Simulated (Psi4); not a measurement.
**M06-L/6-311+G(d,p) run of C2H4Si (SMILES C#C[SiH3])**

What is the vertical ionisation energy of C2H4Si at M06-L/6-311+G**? The job is set up through a Python script.

The results are computed with Psi4 1.11.

1 further run of the same task is left out (set aside as unsound or not needed).

## 1. The molecule

C2H4Si: 7 atoms, total charge 0, spin state singlet. As SMILES, `C#C[SiH3]`. Geometry: relaxed at PBE0-D4/def2-TZVP.

Bond lengths: C1–C2 1.206 Å, C2–Si3 1.823 Å, C1–H4 1.066 Å, Si3–H5 1.483 Å, Si3–H6 1.483 Å, Si3–H7 1.483 Å. Angles: C1–C2–Si3 180.0°, C2–C1–H4 180.0°, C2–Si3–H5 109.3°, C2–Si3–H6 109.3°, C2–Si3–H7 109.3°, H5–Si3–H6 109.6°, H5–Si3–H7 109.6°, H6–Si3–H7 109.6°.

## 2. Energy and gradient at M06-L/6-311+G(d,p)

Input file c2h4si.xyz:

```xyz
7
C2H4Si
C     -0.580700    -1.871400     0.172200
C     -0.218500    -0.726500     0.062400
Si     0.329800     1.004300    -0.103800
H     -0.901000    -2.883500     0.269300
H     -0.094500     1.528300    -1.425000
H     -0.281700     1.818100     0.974900
H      1.807900     1.062900     0.004400
```

Input file calc.py:

```python
import psi4

psi4.set_memory('1600 MB')
psi4.set_num_threads(1)
psi4.set_output_file('psi4.out', False)

with open('c2h4si.xyz') as f:
    atoms = ''.join(f.readlines()[2:])
geom = psi4.geometry('0 1\n' + atoms + 'symmetry c1\nno_reorient\nno_com')

options = {'basis': '6-311+G**', 'puream': True, 'e_convergence': 1e-09, 'd_convergence': 1e-08, 'scf_type': 'pk', 'dft_radial_points': 99, 'dft_spherical_points': 590}
psi4.set_options(options)

E, wfn = psi4.gradient("m06-l", return_wfn=True)
psi4.oeprop(wfn, "WIBERG_LOWDIN_INDICES", "QUADRUPOLE", "MULLIKEN_CHARGES")
print('gradient / Eh bohr^-1')
print(E.np.round(6))
print(f'energy = {wfn.energy():.10f} Eh')
```

Launch:

```sh
$ python calc.py
```

psi4.out:

```text
[...]
  Running in c1 symmetry.
[...]
  Nuclear repulsion =   83.047890735857266
[...]
  Multiplicity = 1
[...]
  Nalpha       = 15
  Nbeta        = 15
[...]
    Number of basis functions: 98
[...]
   @RKS iter   1:  -367.76755976817577   -4.37760e-01   7.43137e-03 DIIS/ADIIS
[...]
   @RKS iter  11:  -368.05509763460566   -4.62705e-11   8.58830e-09 DIIS
[...]
  @RKS Final Energy:  -368.05509763460566
   => Energetics <=
    Nuclear Repulsion Energy =             83.0478907358572656
    One-Electron Energy =                -670.4896118753401879
    Two-Electron Energy =                 252.6015349585867682
    DFT Exchange-Correlation Energy =     -33.2149114537093908
    Empirical Dispersion Energy =           0.0000000000000000
    VV10 Nonlocal Energy =                  0.0000000000000000
    Total Energy =                       -368.0550976346056586
[...]
  -Total Gradient:
     Atom            X                  Y                   Z
    ------   -----------------  -----------------  -----------------
       1        0.003534446211     0.011153194634    -0.001071645831
       2       -0.002958657797    -0.009315918169     0.000894294858
       3       -0.000852903617    -0.002713598017     0.000304800523
       4       -0.000405790346    -0.001283849910     0.000123328293
       5       -0.000764870852     0.000862305117    -0.002317045146
       6       -0.001096542464     0.001332241298     0.001873079860
       7        0.002553284728     0.000042246586     0.000208794401
[...]
 Multipole Moments:
 ------------------------------------------------------------------------------------
     Multipole            Electronic (a.u.)      Nuclear  (a.u.)        Total (a.u.)
 ------------------------------------------------------------------------------------
 L = 1.  Multiply by 2.5417464519 to convert [e a0] to [Debye]
 Dipole X            :         -0.6961767            0.6665064           -0.0296703
 Dipole Y            :         -0.0916229           -0.0026456           -0.0942686
 Dipole Z            :          0.4286279           -0.4195192            0.0091087
 Magnitude           :                                                    0.0992465
 L = 2.  Multiply by 1.3450342976 to convert [e a0^2] to [Debye ang]
 Quadrupole XX       :        -48.6314314           28.5723381          -20.0590934
 Quadrupole XY       :        -55.6061728           57.0402422            1.4340694
[...]
  Mulliken Charges: (a.u.)
   Center  Symbol    Alpha    Beta     Spin     Total
       1     C     2.81002  2.81002  0.00000  0.37996
       2     C     3.28241  3.28241  0.00000 -0.56483
       3    SI     6.79775  6.79775  0.00000  0.40449
       4     H     0.40155  0.40155  0.00000  0.19690
       5     H     0.56942  0.56942  0.00000 -0.13884
       6     H     0.56942  0.56942  0.00000 -0.13884
       7     H     0.56942  0.56942  0.00000 -0.13884
   Total alpha = 15.00000, Total beta = 15.00000, Total charge = -0.00000
  Wiberg Bond Indices using Orthogonal Lowdin Orbitals:
[...]
```

On the terminal:

```text
gradient / Eh bohr^-1
[[ 3.5340e-03  1.1153e-02 -1.0720e-03]
 [-2.9590e-03 -9.3160e-03  8.9400e-04]
 [-8.5300e-04 -2.7140e-03  3.0500e-04]
 [-4.0600e-04 -1.2840e-03  1.2300e-04]
 [-7.6500e-04  8.6200e-04 -2.3170e-03]
 [-1.0970e-03  1.3320e-03  1.8730e-03]
 [ 2.5530e-03  4.2000e-05  2.0900e-04]]
energy = -368.0550976346 Eh
```

It took 25 s on 1 thread of AMD EPYC 9R45 (Zen 5), shared host; peak memory 0.85 GiB.

## 3. The doublet cation, same level

c2h4si.xyz is that of step 2.

Input file calc.py:

```python
import psi4

psi4.set_memory(1600000000)
psi4.set_num_threads(1)
psi4.core.set_output_file('psi4.out', False)

with open('c2h4si.xyz') as f:
    atoms = ''.join(f.readlines()[2:])
mol = psi4.geometry('1 2\n' + atoms + 'symmetry c1')

psi4.set_options({
    'reference': 'uks',
    'puream': True,
    'e_convergence': 1e-09,
    'd_convergence': 1e-08,
    'scf_type': 'pk',
    'dft_radial_points': 99,
    'dft_spherical_points': 590,
    'maxiter': 100,
})

e, wfn = psi4.gradient('m06-l/6-311+G**', return_wfn=True)
psi4.oeprop(wfn, 'WIBERG_LOWDIN_INDICES', 'MULLIKEN_CHARGES', 'DIPOLE')
print('gradient / Eh bohr^-1')
print(e.np.round(6))
print(f'energy = {wfn.energy():.10f} Eh')
```

Launch:

```sh
$ python calc.py
```

psi4.out:

```text
[...]
  Running in c1 symmetry.
[...]
  Nuclear repulsion =   83.047890735857266
[...]
  Multiplicity = 2
[...]
  Nalpha       = 15
  Nbeta        = 14
[...]
    Number of basis functions: 98
[...]
   @UKS iter   1:  -367.35081163074659   -2.10079e-02   7.15447e-03 DIIS/ADIIS
[...]
   @UKS iter  27:  -367.66947150560293   -1.33582e-11   9.77539e-09 DIIS
[...]
   @S^2 Observed:                7.548455822E-01
[...]
  @UKS Final Energy:  -367.66947150560293
   => Energetics <=
    Nuclear Repulsion Energy =             83.0478907358572656
    One-Electron Energy =                -662.8976555271744928
    Two-Electron Energy =                 245.0938199323871061
    DFT Exchange-Correlation Energy =     -32.9135266466727430
    Empirical Dispersion Energy =           0.0000000000000000
    VV10 Nonlocal Energy =                  0.0000000000000000
    Total Energy =                       -367.6694715056029281
[...]
  -Total Gradient:
     Atom            X                  Y                   Z
    ------   -----------------  -----------------  -----------------
       1        0.022605413020     0.071585996453    -0.006976050403
       2       -0.021120233705    -0.070966499177     0.009727520327
       3       -0.014593955087    -0.020311566664    -0.015720499029
       4        0.001786378515     0.005616879951    -0.000520215821
       5        0.004183733803     0.003549117453     0.006278215985
       6        0.004860652782     0.004815372873     0.002990800195
       7        0.002273140733     0.005772020564     0.004218164842
[...]
 Multipole Moments:
 ------------------------------------------------------------------------------------
     Multipole            Electronic (a.u.)      Nuclear  (a.u.)        Total (a.u.)
 ------------------------------------------------------------------------------------
 L = 1.  Multiply by 2.5417464519 to convert [e a0] to [Debye]
 Dipole X            :         -0.8162722            0.4931733           -0.3230989
 Dipole Y            :         -2.4031044            1.5559807           -0.8471238
 Dipole Z            :          0.1115958           -0.1496803           -0.0380846
 Magnitude           :                                                    0.9074481
[...]
  Mulliken Charges: (a.u.)
   Center  Symbol    Alpha    Beta     Spin     Total
       1     C     3.03939  2.53904  0.50035  0.42156
       2     C     3.20661  2.91658  0.29003 -0.12319
       3    SI     6.79045  6.79227 -0.00182  0.41728
       4     H     0.34982  0.35506 -0.00524  0.29511
       5     H     0.55906  0.41798  0.14108  0.02296
       6     H     0.52728  0.48963  0.03765 -0.01691
       7     H     0.52738  0.48943  0.03795 -0.01682
   Total alpha = 15.00000, Total beta = 14.00000, Total charge =  1.00000
  Wiberg Bond Indices using Orthogonal Lowdin Orbitals:
[...]
```

The script printed:

```text
gradient / Eh bohr^-1
[[ 0.022605  0.071586 -0.006976]
 [-0.02112  -0.070966  0.009728]
 [-0.014594 -0.020312 -0.01572 ]
 [ 0.001786  0.005617 -0.00052 ]
 [ 0.004184  0.003549  0.006278]
 [ 0.004861  0.004815  0.002991]
 [ 0.002273  0.005772  0.004218]]
energy = -367.6694715056 Eh
```

It took 82 s on 1 thread of AMD EPYC 9R45 (Zen 5), shared host; peak memory 0.84 GiB.

## 4. Summary of results

At M06-L/6-311+G**:

| quantity | value |
| --- | --- |
| singlet C2H4Si: total energy | -368.05510 Eh |
| singlet C2H4Si: dipole moment | 0.25 D |
| singlet C2H4Si: HOMO energy | -7.29 eV |
| singlet C2H4Si: LUMO energy | -0.69 eV |
| singlet C2H4Si: HOMO–LUMO gap | 6.60 eV |
| singlet C2H4Si: largest force on an atom | 0.604 eV/Å |
| doublet cation: total energy | -367.66947 Eh |
| doublet cation: HOMO energy (highest over α and β) | -14.01 eV |
| doublet cation: LUMO energy (lowest over α and β) | -13.48 eV |
| doublet cation: ⟨S²⟩ | 0.755 |
| doublet cation: largest force on an atom | 3.877 eV/Å |
| vertical ionisation energy (to the doublet cation) | 10.493 eV |

Removing an electron at fixed nuclei costs 10.49 eV (242 kcal/mol). The largest force (singlet C2H4Si) is 0.60 eV/Å: the shape isn't a stationary point for this species at this level. The negative HOMO energy of the first species, 7.29 eV, lies 3.20 eV below that difference. Mulliken charges (singlet C2H4Si) run from -0.56 on C2 to +0.40 on Si3; in a basis this large or diffuse they mean little.
